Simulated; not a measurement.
**How the elastic constant C11 of 2H MoTe₂ moves with the method**

No measured value is used here.

```
level (code)           value (GPa)  cell (Å³/atom)
---------------------  -----------  --------------
PBE                   ___           28.00
PBEsol                132           24.68
PBE-D3(BJ)            134           24.17
PBE-D4                133           24.29
r²SCAN                ___           27.00
r²SCAN+rVV10          129           25.67
```

Task: Fill in the missing entries.

Result: 
- PBE, value (GPa): 107
- r²SCAN, value (GPa): 118

PBE, PBEsol, r²SCAN: the cell comes from a level without a dispersion term, which matters for the spacing of layers, chains or molecules. PBE-D3(BJ), PBE-D4: the dispersion coefficients are held fixed in the derivatives. Each level is taken at its own relaxed cell. Cutoffs differ between the levels. The program's density-functional and Hartree–Fock values are scalar-relativistic unless marked +SOC, with PAW data made under PBE.
